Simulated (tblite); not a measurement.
Species: C4H5NO (charge +1 and doublet state).
SMILES: `C[C]1C=NO[CH+]1`

Computed with GFN2-xTB (tblite): harmonic, unscaled wavenumbers at the GFN2-xTB geometry, gas phase. The method is semi-empirical: single wavenumbers can be off by several per cent or more. Open shells enter through the occupations alone, without spin polarisation, and single modes of such species can be off by tens of per cent.

Harmonic wavenumbers (cm⁻¹): 50.7, 236.1, 314.9, 580.2, 595.0, 669.0, 776.1, 822.9, 859.6, 895.7, 912.7, 949.2, 983.3, 1077.8, 1097.9, 1189.3, 1283.1, 1286.0, 1321.9, 1369.0, 1453.8, 1534.6, 2851.7, 2973.7, 2994.3, 3114.6, 3157.1.

A = 9045, B = 3540, C = 2588 MHz; mass 83.037 u (most abundant isotopes); point group C1, symmetry number 1; spin multiplicity 2.

Q: Zero-point energy?

A: ½Σν̃ = 17675 cm⁻¹ = 50.54 kcal/mol.

Q: Give the ideal-gas entropy at 400 K and 1 bar in the rigid-rotor, harmonic-oscillator model (classical rotation).

A: Translation 40.65, rotation 26.64, vibration 15.53, spin (R ln 2) 1.38: S = 84.2 cal/(mol K).

Q: And Cp and H(400 K) − H(0)?

A: Cp = 27.94 cal/(mol K), of which vibrations give 19.99 (their classical limit is 27 R = 53.7); H(400 K) − H(0) = 6.61 kcal/mol without the zero-point energy, 3.43 from vibrations.

Q: What must be added to the electronic energy to get the Gibbs energy at 400 K and 1 bar?

A: ZPE + [H(400 K) − H(0)] − T·S = 50.54 + 6.61 − 33.68 = 23.47 kcal/mol.

Q: How do the functions run with temperature in this model?

A: 
```json
{"T (K)": "150", "S (cal/(mol K))": "65.6", "Cp (cal/(mol K))": "13.0", "H − H(0) (kcal/mol)": "1.57", "G − H(0) (kcal/mol)": "-8.27", "ln q(vib)": "1.12"}
{"T (K)": "250", "S (cal/(mol K))": "73.4", "Cp (cal/(mol K))": "18.4", "H − H(0) (kcal/mol)": "3.12", "G − H(0) (kcal/mol)": "-15.24", "ln q(vib)": "1.99"}
{"T (K)": "298.15", "S (cal/(mol K))": "77.0", "Cp (cal/(mol K))": "21.6", "H − H(0) (kcal/mol)": "4.09", "G − H(0) (kcal/mol)": "-18.86", "ln q(vib)": "2.45"}
{"T (K)": "600", "S (cal/(mol K))": "97.5", "Cp (cal/(mol K))": "37.4", "H − H(0) (kcal/mol)": "13.21", "G − H(0) (kcal/mol)": "-45.26", "ln q(vib)": "5.78"}
{"T (K)": "900", "S (cal/(mol K))": "114.3", "Cp (cal/(mol K))": "45.7", "H − H(0) (kcal/mol)": "25.80", "G − H(0) (kcal/mol)": "-77.11", "ln q(vib)": "9.32"}
```

q(vib) and H(0) count from the zero-point level.

Q: Which modes carry the vibrational entropy at 400 K?

A: 50.7 cm⁻¹: 5.37; 236.1 cm⁻¹: 2.37; 314.9 cm⁻¹: 1.84; 580.2 cm⁻¹: 0.85; 595.0 cm⁻¹: 0.82; 669.0 cm⁻¹: 0.66 cal/(mol K); the other 21 give 3.62 together.

Q: Blend soft modes into free rotors: weight 1/[1 + (100 cm⁻¹/ν̃)⁴] for the oscillator and the rest for a rotor with moment μB/(μ + B), μ = h/(8π²ν), B = 10⁻⁴⁴ kg m². What vibrational entropy results?

A: 14.08 cal/(mol K) in place of 15.53, which changes −T·S at 400 K by +0.58 kcal/mol.

Hindered rotation and anharmonicity are outside this model. The structure is chiral; the term R ln 2 for an equal mix with its mirror image is left out.

On one thread, Intel Xeon at 2.50 GHz (x86_64), shared host with 64 logical CPUs at a one-minute load of 62, this took 0.58 s of wall time. The figure is for the frequency step alone.
